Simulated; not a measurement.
# Molecular dynamics of BH3O

Input:

```yaml
crystal:
  periodic: [false, false, false]
  atoms:
    - { symbol: B, position_ang: [0.040296, 0.204819, -0.316948] }
    - { symbol: H, position_ang: [0.206251, 0.127233, 1.105833] }
    - { symbol: O, position_ang: [-0.464993, -0.928689, -0.705403] }
    - { symbol: H, position_ang: [-0.188653, -0.686719, 0.63111] }
    - { symbol: H, position_ang: [0.4071, 1.283357, -0.71459] }
magnetization:
  spin_polarized: true
basis:
  gaussian: { orbitals: "6-31G*" }
hamiltonian:
  xc: pbe
  dispersion: d4
md:
  timestep: 0.5
  n_steps: 200
  ensemble: nve
  temperature: 100.0
  initial_velocities: maxwell_boltzmann
  seed: 11160
```

Launched with:

```bash
$ dft run input.yaml --threads 1 --pin off --max-ram 2048MiB --backend cpu --events-out ev --progress --plain --runs-dir out
```

It starts at the highest image of a converged band. Of that band: Neighbouring images differ by up to 1.7 eV, so the band resolves the path poorly. A vibrational analysis at the climbing image gives one clearly imaginary mode, 1677i cm⁻¹: a first-order saddle point.

Output, in part (step lines, the closing report, with atoms numbered from 0):

```
md step     0: t =     0.00 fs  T =   100.0 K  F+E_penalty+E_count = -2766.87210441 eV  E_kin = 0.038778 eV  conserved = -2766.83332641 eV  (26 SCF iters)
md step     1: t =     0.50 fs  T =   101.3 K  F+E_penalty+E_count = -2766.87261135 eV  E_kin = 0.039298 eV  conserved = -2766.83331315 eV  (29 SCF iters)
md step     2: t =     1.00 fs  T =   104.9 K  F+E_penalty+E_count = -2766.87397774 eV  E_kin = 0.040692 eV  conserved = -2766.83328564 eV  (28 SCF iters)
md step     3: t =     1.50 fs  T =   111.9 K  F+E_penalty+E_count = -2766.87662406 eV  E_kin = 0.043381 eV  conserved = -2766.83324329 eV  (29 SCF iters)
md step     4: t =     2.00 fs  T =   123.8 K  F+E_penalty+E_count = -2766.88120991 eV  E_kin = 0.048025 eV  conserved = -2766.83318535 eV  (28 SCF iters)
md step     5: t =     2.50 fs  T =   143.2 K  F+E_penalty+E_count = -2766.88864767 eV  E_kin = 0.055538 eV  conserved = -2766.83310998 eV  (29 SCF iters)
md step     6: t =     3.00 fs  T =   173.1 K  F+E_penalty+E_count = -2766.90013372 eV  E_kin = 0.067120 eV  conserved = -2766.83301341 eV  (28 SCF iters)
md step     7: t =     3.50 fs  T =   217.5 K  F+E_penalty+E_count = -2766.91721274 eV  E_kin = 0.084324 eV  conserved = -2766.83288917 eV  (29 SCF iters)
[... lines left out ...]
Total energy: -2768.51120751 eV, -101.7409103117 hartree
Atom 0 at     0.086804     0.323834    -0.301712 Å, force    -0.544296    -1.383394     0.934906 eV/Å
Atom 1 at     0.475016     0.768377     0.903035 Å, force    -0.755908    -0.915760    -2.106271 eV/Å
Atom 2 at    -0.477311    -1.020990    -0.527582 Å, force     1.649320     3.463331     0.667488 eV/Å
Atom 3 at    -0.476722    -0.826606    -1.483458 Å, force    -0.599793    -1.082994    -0.550853 eV/Å
Atom 4 at     0.123152     0.970767    -1.382996 Å, force     0.250677    -0.081183     1.054729 eV/Å
Dipole moment:     0.011339     0.080189    -0.290757 e Å
```

The steps, from the saved trajectory:

```json
{"time (fs)": "0.0", "T (K)": "100", "potential energy less start (eV)": "0.000", "conserved less start (meV/atom)": "0.00"}
{"time (fs)": "3.0", "T (K)": "173", "potential energy less start (eV)": "-0.028", "conserved less start (meV/atom)": "0.06"}
{"time (fs)": "6.0", "T (K)": "901", "potential energy less start (eV)": "-0.309", "conserved less start (meV/atom)": "0.33"}
{"time (fs)": "9.0", "T (K)": "3588", "potential energy less start (eV)": "-1.357", "conserved less start (meV/atom)": "-0.84"}
{"time (fs)": "12.0", "T (K)": "5557", "potential energy less start (eV)": "-2.126", "conserved less start (meV/atom)": "-1.88"}
{"time (fs)": "15.0", "T (K)": "3458", "potential energy less start (eV)": "-1.303", "conserved less start (meV/atom)": "-0.09"}
{"time (fs)": "18.0", "T (K)": "3348", "potential energy less start (eV)": "-1.262", "conserved less start (meV/atom)": "-0.46"}
{"time (fs)": "21.0", "T (K)": "1791", "potential energy less start (eV)": "-0.644", "conserved less start (meV/atom)": "2.33"}
{"time (fs)": "24.0", "T (K)": "1859", "potential energy less start (eV)": "-0.684", "conserved less start (meV/atom)": "-0.31"}
{"time (fs)": "27.0", "T (K)": "1758", "potential energy less start (eV)": "-0.644", "conserved less start (meV/atom)": "-0.14"}
{"time (fs)": "30.0", "T (K)": "1446", "potential energy less start (eV)": "-0.510", "conserved less start (meV/atom)": "2.36"}
{"time (fs)": "33.0", "T (K)": "2283", "potential energy less start (eV)": "-0.845", "conserved less start (meV/atom)": "0.35"}
{"time (fs)": "36.0", "T (K)": "4081", "potential energy less start (eV)": "-1.549", "conserved less start (meV/atom)": "-0.97"}
{"time (fs)": "39.0", "T (K)": "3905", "potential energy less start (eV)": "-1.472", "conserved less start (meV/atom)": "0.62"}
{"time (fs)": "42.0", "T (K)": "2245", "potential energy less start (eV)": "-0.833", "conserved less start (meV/atom)": "-0.11"}
{"time (fs)": "45.0", "T (K)": "1224", "potential energy less start (eV)": "-0.434", "conserved less start (meV/atom)": "0.36"}
{"time (fs)": "48.0", "T (K)": "3201", "potential energy less start (eV)": "-1.216", "conserved less start (meV/atom)": "-2.80"}
{"time (fs)": "51.0", "T (K)": "5131", "potential energy less start (eV)": "-1.966", "conserved less start (meV/atom)": "-2.96"}
{"time (fs)": "54.0", "T (K)": "3302", "potential energy less start (eV)": "-1.242", "conserved less start (meV/atom)": "0.01"}
{"time (fs)": "57.0", "T (K)": "3230", "potential energy less start (eV)": "-1.225", "conserved less start (meV/atom)": "-2.18"}
{"time (fs)": "60.0", "T (K)": "1339", "potential energy less start (eV)": "-0.493", "conserved less start (meV/atom)": "-2.41"}
{"time (fs)": "63.0", "T (K)": "1933", "potential energy less start (eV)": "-0.709", "conserved less start (meV/atom)": "0.35"}
{"time (fs)": "66.0", "T (K)": "5000", "potential energy less start (eV)": "-1.908", "conserved less start (meV/atom)": "-1.56"}
{"time (fs)": "69.0", "T (K)": "4021", "potential energy less start (eV)": "-1.520", "conserved less start (meV/atom)": "0.14"}
{"time (fs)": "72.0", "T (K)": "2750", "potential energy less start (eV)": "-1.028", "conserved less start (meV/atom)": "-0.12"}
{"time (fs)": "75.0", "T (K)": "1108", "potential energy less start (eV)": "-0.390", "conserved less start (meV/atom)": "0.21"}
{"time (fs)": "78.0", "T (K)": "1664", "potential energy less start (eV)": "-0.606", "conserved less start (meV/atom)": "0.09"}
{"time (fs)": "81.0", "T (K)": "4379", "potential energy less start (eV)": "-1.668", "conserved less start (meV/atom)": "-1.67"}
{"time (fs)": "84.0", "T (K)": "3048", "potential energy less start (eV)": "-1.143", "conserved less start (meV/atom)": "0.06"}
{"time (fs)": "87.0", "T (K)": "4167", "potential energy less start (eV)": "-1.596", "conserved less start (meV/atom)": "-3.78"}
{"time (fs)": "90.0", "T (K)": "3596", "potential energy less start (eV)": "-1.380", "conserved less start (meV/atom)": "-4.78"}
{"time (fs)": "93.0", "T (K)": "1164", "potential energy less start (eV)": "-0.410", "conserved less start (meV/atom)": "0.53"}
{"time (fs)": "96.0", "T (K)": "3688", "potential energy less start (eV)": "-1.399", "conserved less start (meV/atom)": "-1.46"}
{"time (fs)": "99.0", "T (K)": "3758", "potential energy less start (eV)": "-1.422", "conserved less start (meV/atom)": "-0.64"}
```

The run went to its last step. The conserved energy stayed within 4.8 meV per atom of its start (net change -2.5 meV per atom), so there is no drift, though single steps change it by up to 25 meV in the whole system, a sign of fast motions only just resolved. The system heated up, since it started high on the potential surface and ran downhill. A run of 0.1 ps of so small a system gives no equilibrium averages. The orbitals stay closed-shell, which can raise the energy where a bond breaks towards radicals; this wasn't checked here.

The step under study would form H2–H4 and break B1–H2, O3–H4. These pairs go: H2–H4 1.02 → 3.02 Å, B1–H2 1.43 → 1.34 Å, O3–H4 1.39 → 0.98 Å. In the last frame they stand as before the step (other bonds may differ from the relaxed reactants and products). Also parted: B1–H4 1.32 → 1.74 Å. It ends as one piece, BH3O. Pairs count as bonded within 1.25 times the sum of covalent radii (0.12 Å more for H–H).

Last frame:

```xyz
5
Properties=species:S:1:pos:R:3
B 0.087 0.324 -0.302
H 0.475 0.768 0.903
O -0.477 -1.021 -0.528
H -0.477 -0.827 -1.484
H 0.123 0.971 -1.383
```

The run took 4.4 min on 1 CPU thread of a shared host.
